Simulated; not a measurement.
**Si2NH9 (built from SMILES N.[SiH3][SiH3]): search for a transition state**

Aim: find the saddle point of a four-centre ligand exchange that is to form Si1–N7, Si2–H6 and break Si1–Si2, H6–N7, prove it by its vibrations, and relax downhill on both sides to see what it joins.

The runs use an electronic-structure code, Gaussian basis; PBE0-D4, def2-SVP first, then def2-TZVP.

152 further runs of the same task are left out: 152 set aside as unsound or not needed.

### Step 1. Starting geometry

The guess: 12 atoms, charge 0, spin multiplicity 1.

Atoms are counted from 1 here; the program's logs count them from 0.

Bond lengths: Si1–H3 1.509 Å, Si1–H4 1.455 Å, Si1–H5 1.456 Å, Si1–N7 1.890 Å, Si2–H8 1.480 Å, Si2–H9 1.469 Å, Si2–H10 1.477 Å, H6–N7 1.190 Å, N7–H11 1.015 Å, N7–H12 1.015 Å. Angles: H3–Si1–H4 98.6°, H3–Si1–H5 98.5°, H3–Si1–N7 93.4°, H4–Si1–H5 130.7°, H4–Si1–N7 111.9°, H5–Si1–N7 112.7°, H8–Si2–H9 103.0°, H8–Si2–H10 102.9°, H9–Si2–H10 104.2°, Si1–N7–H6 85.0°, Si1–N7–H11 115.0°, Si1–N7–H12 115.2°, H6–N7–H11 116.3°, H6–N7–H12 116.7°, H11–N7–H12 107.6°.

As a file:

```
Si   -1.1818    0.4081   -0.2671
Si    0.7334   -1.4216    0.7505
H    -2.0376    1.4908   -0.8770
H    -1.6003    0.5551    1.1186
H    -1.4490   -0.6476   -1.2337
H     0.9571    0.3922   -0.1060
N     0.4315    1.3289   -0.6181
H     1.8506   -1.1977    1.6955
H    -0.1910   -2.2613    1.5239
H     1.3211   -2.3456   -0.2399
H     0.6356    1.4768   -1.6011
H     0.5306    2.2218   -0.1456
```

Distances that are to change: Si1–N7 1.89 Å, Si2–H6 2.02 Å, Si1–Si2 2.84 Å, H6–N7 1.19 Å.

### Step 2. Relaxing the guess with the reacting distances held

Contents of hold/in.yaml:

```yaml
crystal:
  periodic: [false, false, false]
  atoms:
    - {symbol: Si, position_ang: [-1.181800, 0.408100, -0.267100]}
    - {symbol: Si, position_ang: [0.733400, -1.421600, 0.750500]}
    - {symbol: H, position_ang: [-2.037600, 1.490800, -0.877000]}
    - {symbol: H, position_ang: [-1.600300, 0.555100, 1.118600]}
    - {symbol: H, position_ang: [-1.449000, -0.647600, -1.233700]}
    - {symbol: H, position_ang: [0.957100, 0.392200, -0.106000]}
    - {symbol: N, position_ang: [0.431500, 1.328900, -0.618100]}
    - {symbol: H, position_ang: [1.850600, -1.197700, 1.695500]}
    - {symbol: H, position_ang: [-0.191000, -2.261300, 1.523900]}
    - {symbol: H, position_ang: [1.321100, -2.345600, -0.239900]}
    - {symbol: H, position_ang: [0.635600, 1.476800, -1.601100]}
    - {symbol: H, position_ang: [0.530600, 2.221800, -0.145600]}
basis:
  gaussian: {orbitals: def2-SVP}
hamiltonian: {xc: pbe0, dispersion: d4}
relax: {f_tol: 0.04, max_steps: 150, escape_saddle: false, constraints: [{distance: [0, 6]}, {distance: [1, 5]}, {distance: [0, 1]}, {distance: [5, 6]}]}
```

Started as:

```sh
$ dft run in.yaml --threads 4 --pin off --events-out ev --progress --plain --max-ram 9574MiB
```

The runs that follow: A starting Hessian; Saddle search in the small basis; Saddle search in triple zeta; Checking the order of the point; Relaxing after a step of 0.30 Å one way along the mode; Relaxing after a step of 0.30 Å the other way along the mode.

**Question.** What will these runs give? Wanted: imaginary mode; barrier from the start side; barrier from the end side; energy of the step; pairs that change; zero-point energy at the saddle.

**Answer**, as computed:

| quantity | value |
| --- | --- |
| imaginary mode | 342i cm⁻¹ |
| barrier from the start side | 1.730 eV |
| barrier from the end side | 1.903 eV |
| energy of the step | -0.173 eV |
| pairs that change | Si1–N7 formed, Si2–H6 formed, Si1–Si2 broken, H6–N7 broken |
| zero-point energy at the saddle | 2.264 eV |

What this shows: One imaginary mode, 342i cm⁻¹, makes this a first-order saddle. It joins the planned start and end. At PBE0-D4/def2-TZVP the electronic barrier is 1.730 eV, about 67 kT at 298 K, and the step runs 0.173 eV downhill. A step off the saddle overshot and began above it in energy, so the link to its end is likely but not proven. Lower complexes than these ends may exist.

Run times: 160 of the runs behind this (inputs of 4 to 12 atoms) took 0.1 s to 2.6 min of wall time each (median 1.7 s), on 4 threads of Arm Neoverse V1. Of these: PBE0-D4/def2-SVP (5 runs, 12 atoms), 0.75 to 54 s each; PBE0-D4/def2-TZVP relaxation (4 runs, 4 to 8 atoms), 0.65 to 15 s each; PBE0-D4/def2-TZVP vibrational analysis (7 runs, 4 to 12 atoms), 2.6 s to 1.7 min each; PBE0-D4/def2-TZVP (2 runs, 12 atoms), 39 s to 2.6 min each. Each time covers all that its run computed. The hosts were shared, so the times are rough. The program was a development build.
